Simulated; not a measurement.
Input (BHLYP/def2-TZVPD):

Input:
```yaml
crystal:
  periodic: [false, false, false]
  atoms:
    - {symbol: C, position_ang: [-0.02836015, 1.41842046, -0.00724427]}
    - {symbol: C, position_ang: [1.19433491, 0.68644435, -0.00472030]}
    - {symbol: C, position_ang: [1.21136309, -0.73848915, 0.00256876]}
    - {symbol: C, position_ang: [0.02836015, -1.41842046, 0.00724427]}
    - {symbol: C, position_ang: [-1.19433491, -0.68644435, 0.00472030]}
    - {symbol: C, position_ang: [-1.21136309, 0.73848915, -0.00256876]}
    - {symbol: H, position_ang: [-0.00015783, 2.49931632, -0.01281479]}
    - {symbol: H, position_ang: [2.13358328, 1.22627764, -0.00843243]}
    - {symbol: H, position_ang: [2.15954719, -1.25820662, 0.00428037]}
    - {symbol: H, position_ang: [0.00015783, -2.49931632, 0.01281479]}
    - {symbol: H, position_ang: [-2.13358328, -1.22627764, 0.00843243]}
    - {symbol: H, position_ang: [-2.15954719, 1.25820662, -0.00428037]}
basis:
  gaussian:
    orbitals: def2-TZVPD
hamiltonian:
  xc: {name: BHLYP}
total_charge: 1
magnetization: {spin_polarized: true, initial_magnetization: 1}
output: {forces: true}
```

Output:

```
Functional definition: BHLYP
integrals: 0.21 GiB planned
1680 factors; their error is unknown
mean field: 2.68 GiB planned
mean field evaluation 1: about -6300.8860 eV, gradient 4.1e1 eV
mean field evaluation 2: about -6304.2176 eV, gradient 3.2e1 eV
mean field evaluation 4: about -6309.1679 eV, gradient 7.3e-1 eV
mean field evaluation 8: about -6309.1703 eV, gradient 2.3e-2 eV
mean field evaluation 16: about -6309.1808 eV, gradient 1.5e-4 eV
mean field -6309.18075455 eV, -231.8581162135 hartree, gradient 1.2e-5 eV, S^2 0.778450; 1 other end points of the search recorded, 0 dependent functions left out
the calculation of the forces begins
reference -6309.18093166 eV, -231.8581227222 hartree; 21, 20 occupied and 255, 256 virtual orbitals, 1680 factors
Total energy: -6309.18093166 eV, -231.8581227222 hartree
Atom 0 at    -0.028360     1.418420    -0.007244 Å, force    -0.226062    -0.211068     0.001309 eV/Å
Atom 1 at     1.194335     0.686444    -0.004720 Å, force    -0.092404    -0.053109     0.000365 eV/Å
Atom 2 at     1.211363    -0.738489     0.002569 Å, force    -0.296173    -0.089087     0.000755 eV/Å
Atom 3 at     0.028360    -1.418420     0.007244 Å, force     0.226062     0.211068    -0.001309 eV/Å
Atom 4 at    -1.194335    -0.686444     0.004720 Å, force     0.092404     0.053109    -0.000365 eV/Å
Atom 5 at    -1.211363     0.738489    -0.002569 Å, force     0.296173     0.089087    -0.000755 eV/Å
Atom 6 at    -0.000158     2.499316    -0.012815 Å, force    -0.008653    -0.276562     0.001427 eV/Å
Atom 7 at     2.133583     1.226278    -0.008432 Å, force    -0.238663    -0.137171     0.000943 eV/Å
Atom 8 at     2.159547    -1.258207     0.004280 Å, force    -0.243329     0.131735    -0.000431 eV/Å
Atom 9 at     0.000158    -2.499316     0.012815 Å, force     0.008653     0.276562    -0.001427 eV/Å
Atom 10 at    -2.133583    -1.226278     0.008432 Å, force     0.238663     0.137171    -0.000943 eV/Å
Atom 11 at    -2.159547     1.258207    -0.004280 Å, force     0.243329    -0.131735     0.000431 eV/Å
Dipole moment:    -0.000000    -0.000000    -0.000000 e Å
```
